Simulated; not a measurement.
Reaction (substitution at a C–O bond): `OC1C=C1` + NH₃ → `NC1C=C1` + H₂O

Isolated molecules relaxed with PBE0-D4/def2-TZVP; ΔE leaves out vibrations. CCSD(T)/CBS adds triple-zeta CCSD(T) − MP2 to the extrapolated MP2 energy (def2 sets, frozen cores). This one scheme is used for every species. Functionals use def2-TZVPP. Each species was taken in one conformer, which may not be the lowest.

(1) Is it downhill or uphill in electronic energy at CCSD(T)/CBS, and by how much? (An estimate is asked.)

(2) What do these levels give: ωB97X-V, r2SCAN, r2SCANh, LC-ωPBE, SCS-MP2/def2-TZVPP, CCSD/def2-TZVPP? (Best estimate.)

Largest T1 diagnostic among the species: 0.011.

Answers

(1) The calculation gave: Downhill: ΔE = -1.5 kcal/mol.

(2) The calculation gave: ωB97X-V 0.1, r2SCAN 0.1, r2SCANh 0.0, LC-ωPBE -0.1, SCS-MP2/def2-TZVPP -1.1, CCSD/def2-TZVPP -0.9 kcal/mol.

In def2-TZVPP, CCSD(T) changes the Hartree–Fock value by −1.7 kcal/mol (the triples alone add −0.2 kcal/mol) and MP2 changes it by −2.4 kcal/mol. At CCSD(T), def2-SVP lies +1.0 kcal/mol from the extrapolated value and def2-TZVPP +0.5 kcal/mol. Leaving LDA and LC-ωPBE aside and taking each functional with its dispersion term where it has one, the values, not all of them listed here, spread over 1.7 kcal/mol, from revPBE-D4 to B97M-V.

Wall-clock times of runs on species here (3 to 9 atoms): revPBE-D4/def2-TZVPP single point (4 runs), 0.2 to 2 s each; PBE0-D4/def2-TZVP vibrational analysis (4 runs), 0.8 s to 1.7 min each. They ran on 2 threads of various AMD EPYC, Arm Neoverse and Intel Xeon processors (where recorded). Some hosts were shared, so the times are rough. The program was a development build.
